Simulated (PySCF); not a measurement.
A geometry optimisation, step by step.

Compound: C5H6O.
SMILES with atom numbers: `[CH3:1][c:2]1[cH:3][cH:4][cH:5][o:6]1` (hydrogens: H7, H8, H9 on C1; H10 on C3; H11 on C4; H12 on C5)

Method: PySCF 2.14.0, CAM-B3LYP/6-31G* geometry optimisation, gas phase; density fitting, grid level 1; the optimiser is geomeTRIC in internal coordinates, started from a GFN2-xTB structure. The frame can shift and turn from step to step; on so coarse a grid that alone can change the energy by a few meV, and forces under 0.02 eV/Å are noise.

Step 0: E = -7325.2289 eV, largest atomic force 0.824 eV/Å
```
atom  x, y, z in Å  |  force x, y, z in eV/Å
C1      1.900    0.146    0.157   -0.400   0.291  -0.102
C2      0.420    0.065    0.027    0.180  -0.785   0.177
C3     -0.445   -0.981    0.154    0.327   0.374  -0.043
C4     -1.742   -0.457   -0.081   -0.054   0.448  -0.099
C5     -1.567    0.865   -0.334   -0.587  -0.479   0.041
O6     -0.263    1.191   -0.272    0.346   0.337  -0.027
H7      2.175    0.847    0.944    0.160   0.093   0.142
H8      2.344    0.497   -0.774    0.194   0.035  -0.134
H9      2.301   -0.834    0.396    0.097  -0.160   0.040
H10    -0.195   -1.996    0.385    0.166  -0.319   0.084
H11    -2.668   -0.995   -0.062   -0.348  -0.126  -0.013
H12    -2.258    1.651   -0.564   -0.081   0.291  -0.066
```

Step 1: E = -7325.2542 eV, largest atomic force 0.215 eV/Å
```
atom  x, y, z in Å  |  force x, y, z in eV/Å
C1      2.005    0.347    0.179    0.076  -0.095   0.028
C2      0.531    0.213    0.059   -0.050   0.201  -0.057
C3     -0.334   -0.826    0.155    0.011  -0.134   0.038
C4     -1.645   -0.295   -0.075   -0.088  -0.083   0.018
C5     -1.477    1.028   -0.293    0.143   0.119  -0.025
O6     -0.159    1.357   -0.217   -0.044  -0.043   0.010
H7      2.283    1.053    0.970   -0.022  -0.007  -0.006
H8      2.454    0.705   -0.754   -0.022  -0.001   0.005
H9      2.445   -0.625    0.418    0.002   0.038  -0.007
H10    -0.072   -1.854    0.368   -0.017   0.031  -0.014
H11    -2.581   -0.835   -0.073    0.029   0.012  -0.003
H12    -2.146    1.846   -0.511   -0.018  -0.039   0.013
```

Step 2: E = -7325.2547 eV, largest atomic force 0.140 eV/Å
```
atom  x, y, z in Å  |  force x, y, z in eV/Å
C1      2.005    0.343    0.179    0.015   0.025  -0.001
C2      0.529    0.222    0.056    0.059  -0.029   0.004
C3     -0.331   -0.824    0.155   -0.030   0.059  -0.003
C4     -1.643   -0.295   -0.074    0.010   0.007   0.000
C5     -1.476    1.030   -0.293   -0.025   0.054  -0.011
O6     -0.161    1.365   -0.218   -0.011  -0.138   0.019
H7      2.282    1.047    0.971    0.006   0.004   0.001
H8      2.455    0.700   -0.753    0.006   0.007   0.000
H9      2.440   -0.630    0.418   -0.014   0.005  -0.003
H10    -0.065   -1.849    0.366    0.005   0.006  -0.005
H11    -2.578   -0.836   -0.071   -0.003   0.008  -0.005
H12    -2.152    1.842   -0.509   -0.019  -0.007   0.005
```

Step 3: E = -7325.2552 eV, largest atomic force 0.031 eV/Å
```
atom  x, y, z in Å  |  force x, y, z in eV/Å
C1      2.007    0.344    0.179   -0.009   0.013  -0.002
C2      0.531    0.218    0.056   -0.020  -0.006  -0.006
C3     -0.332   -0.825    0.154   -0.012   0.008   0.001
C4     -1.645   -0.294   -0.074    0.019   0.006   0.003
C5     -1.476    1.030   -0.293    0.028  -0.012   0.003
O6     -0.160    1.360   -0.217   -0.002   0.003   0.000
H7      2.282    1.049    0.971    0.002   0.002   0.002
H8      2.456    0.702   -0.754    0.002   0.004  -0.001
H9      2.445   -0.627    0.418   -0.004  -0.007   0.000
H10    -0.069   -1.851    0.365    0.003  -0.010  -0.001
H11    -2.580   -0.834   -0.072   -0.006  -0.003  -0.001
H12    -2.152    1.843   -0.507   -0.002   0.004   0.002
```

Step 4: E = -7325.2552 eV, largest atomic force under 0.02 eV/Å
```
atom  x, y, z in Å  |  force x, y, z in eV/Å
C1      2.006    0.345    0.179    0.001  -0.005   0.002
C2      0.531    0.217    0.056    0.001   0.005  -0.004
C3     -0.333   -0.825    0.154    0.002   0.000   0.003
C4     -1.644   -0.294   -0.074    0.001  -0.003   0.002
C5     -1.475    1.030   -0.292    0.003   0.008  -0.002
O6     -0.159    1.359   -0.217   -0.008  -0.003   0.001
H7      2.282    1.049    0.971   -0.001  -0.002   0.001
H8      2.455    0.704   -0.754   -0.001   0.001   0.001
H9      2.444   -0.627    0.417    0.003  -0.001  -0.001
H10    -0.070   -1.852    0.364    0.001   0.000  -0.002
H11    -2.581   -0.833   -0.072    0.000   0.000  -0.001
H12    -2.151    1.844   -0.506   -0.002   0.000   0.002
```

**Question.** Summarise the path.

**Answer.** The energy falls by 0.61 kcal/mol from step 0 to step 4; nine tenths of that is first reached at step 1. It falls at every step. The largest force goes from 0.824 to under 0.02 eV/Å. Among the bonds C3–C4 changes most, from 1.418 to 1.433 Å; the atoms move by 0.023 Å rms after alignment.

The cost below is that of the whole optimisation. On one thread of an Arm Neoverse V1, shared host with 32 logical CPUs at a one-minute load of 6.9, this took 21 s of wall time and 0.45 GiB of memory at its peak.
